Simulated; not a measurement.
Molecule: C$_{5}$H$_{11}$O, charge 0, multiplicity 2. It need not be the lowest isomer of its formula. 
Geometry from a B3LYP-D3(BJ)/def2-TZVP optimisation:
```
C
H 1 1.0945
H 1 1.0952 2 106.26
C 1 1.5261 2 109.80 3 118.23
H 4 1.0939 1 110.16 2 -179.15
H 4 1.0970 5 106.62 1 118.58
C 4 1.5216 5 108.66 6 117.40
H 7 1.0916 4 110.13 5 62.67
H 7 1.0981 8 107.27 4 -119.68
O 7 1.4239 8 105.37 9 -117.98
H 10 0.9633 7 108.45 8 179.32
C 1 1.5303 2 109.03 3 -117.28
H 12 1.0966 1 109.67 2 -64.60
H 12 1.1032 13 104.67 1 116.06
C 12 1.4839 13 109.94 14 118.03
H 15 1.0812 12 121.04 13 -37.74
H 15 1.0822 16 117.83 12 172.39
```
Charge 0, spin multiplicity 2.


Quantity: enthalpy of formation at 298 K (from the atomisation energy, B3LYP-D3(BJ)/def2-TZVP harmonic zero-point and thermal terms from the program, and the atoms' enthalpies of formation in the G2/97 table; no spin-orbit terms, and no core term in the frozen-core levels), in kcal/mol. Cores are frozen in the correlated levels unless marked. UHF or UKS for open shells. Spin-orbit coupling is left out. No relativistic terms. The coupled-cluster limit lacks core correlation, which all-electron functionals hold. CBS(X,Y): correlation extrapolated as X^-3; Hartree-Fock from the larger set. The bracket is a focal-point correction in the basis named.

| level | program | enthalpy of formation at 298 K (kcal/mol) | minus last row |
|---|---|---|---|
| HF/STO-3G | unnamed code | 122.2 | 142.8 |
| B3LYP-D4/def2-TZVPD | unnamed code + dftd4 | -19.9 | 0.7 |
| r2SCANh/def2-TZVPD | unnamed code | -16.6 | 4.0 |
| MP2/6-31G | unnamed code | 198.6 | 219.2 |
| SCS-MP2/STO-3G | unnamed code | -29.7 | -9.1 |
| CCSD(T)/STO-3G | unnamed code | -44.7 | -24.1 |
| CCSD(T)/6-31G | unnamed code | 197.8 | 218.4 |
| CCSD(T)/cc-pVDZ | unnamed code | 90.6 | 111.2 |
| CCSD(T)/cc-pwCVTZ | unnamed code | 15.2 | 35.8 |
| RI-MP2/CBS(cc-pVTZ,cc-pVQZ)+[CCSD(T)-MP2]/cc-pVTZ | unnamed code | -20.6 | 0.0 |
